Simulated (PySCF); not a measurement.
Gas-phase reaction: C2HF3 + CH3F ⇌ 4 F + C3H4 (allene)

Method: PySCF energies plus ideal-gas RRHO corrections (1 bar). † marks an energy on the PBE0/def2-TZVP geometry and frequencies. MP2 and CCSD(T) freeze the core. Open shells (unrestricted): F (multiplicity 2, electronic degeneracy 6); the rest are closed-shell singlets. Spin-orbit splitting is ignored; it lowers the true energy and changes the entropy of F. B3LYP is the form with VWN-RPA correlation. MP2 isn't extrapolated to the basis-set limit; its ΔH°(298 K) is 1236.2 kJ in def2-SVP and 1293.4 kJ in def2-TZVPP. CCSD(T) isn't extrapolated to the basis-set limit; its ΔH°(298 K) is 1152.3 kJ in def2-SVP and 1201.6 kJ in def2-TZVPP. The harmonic model lacks anharmonicity and excited electronic states, which grow with temperature; levels with a mode under 35 cm⁻¹ are left out.

ΔH° and ΔS° at 298 K: B3LYP/def2-TZVP† 1220 kJ, 370 J/K; BLYP/def2-TZVP† 1257 kJ, 370 J/K; CCSD(T)/def2-SVP† 1152 kJ, 370 J/K; CCSD(T)/def2-TZVPP† 1202 kJ, 370 J/K; HF/def2-TZVP† 732 kJ, 370 J/K; MP2/def2-SVP† 1236 kJ, 370 J/K.

Question: With the heat capacities included, give log10 K (1 bar) at 600, 800, 1000, 1200, 1600 K from B3LYP/def2-TZVP†, BLYP/def2-TZVP†, CCSD(T)/def2-SVP†, CCSD(T)/def2-TZVPP†, HF/def2-TZVP†, MP2/def2-SVP†.

Answer: 
| T (K) | B3LYP/def2-TZVP† | BLYP/def2-TZVP† | CCSD(T)/def2-SVP† | CCSD(T)/def2-TZVPP† | HF/def2-TZVP† | MP2/def2-SVP† |
|---|---|---|---|---|---|---|
| 600 | -86.5 | -89.7 | -80.7 | -84.9 | -44.1 | -88.0 |
| 800 | -59.8 | -62.2 | -55.4 | -58.6 | -27.9 | -60.8 |
| 1000 | -43.7 | -45.6 | -40.1 | -42.7 | -18.2 | -44.5 |
| 1200 | -32.9 | -34.5 | -30.0 | -32.1 | -11.7 | -33.6 |
| 1600 | -19.5 | -20.7 | -17.3 | -18.9 | -3.5 | -20.0 |
